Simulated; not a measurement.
Job for the program: U-PBE/def2-TZVPP on C6H6 (SMILES c1ccccc1), 2S+1 = 1, a spin state set in the input, which need not be the lowest.

Input:
```yaml
crystal:
  periodic: [false, false, false]
  atoms:
    - {symbol: C, position_ang: [1.27337948, 0.55748123, -0.03400971]}
    - {symbol: C, position_ang: [1.11779428, -0.82367931, -0.07433461]}
    - {symbol: C, position_ang: [-0.15558520, -1.38116054, -0.04032490]}
    - {symbol: C, position_ang: [-1.27337948, -0.55748123, 0.03400971]}
    - {symbol: C, position_ang: [-1.11779428, 0.82367931, 0.07433461]}
    - {symbol: C, position_ang: [0.15558520, 1.38116054, 0.04032490]}
    - {symbol: H, position_ang: [2.26477436, 0.99151056, -0.06048811]}
    - {symbol: H, position_ang: [1.98805765, -1.46495825, -0.13220813]}
    - {symbol: H, position_ang: [-0.27671671, -2.45646881, -0.07172002]}
    - {symbol: H, position_ang: [-2.26477436, -0.99151056, 0.06048811]}
    - {symbol: H, position_ang: [-1.98805765, 1.46495825, 0.13220813]}
    - {symbol: H, position_ang: [0.27671671, 2.45646881, 0.07172002]}
basis:
  gaussian:
    orbitals: def2-TZVPP
hamiltonian:
  xc: {name: PBE}
magnetization: {spin_polarized: true, initial_magnetization: 0}
```

The head of its log:

```
WARN dft: RAYON_NUM_THREADS=6 ignored (pool sized by the plan → 6); use --threads N
Functional definition: PBE
integrals: 0.20 GiB planned
1434 factors; their error is unknown
mean field: 1.96 GiB planned
mean field evaluation 1: about -6298.9125 eV, gradient 5.4e1 eV
mean field evaluation 2: about -6274.9716 eV, gradient 8.8e1 eV
```

Question: Predict the final total energy.

Answer: -232.0211 hartree.
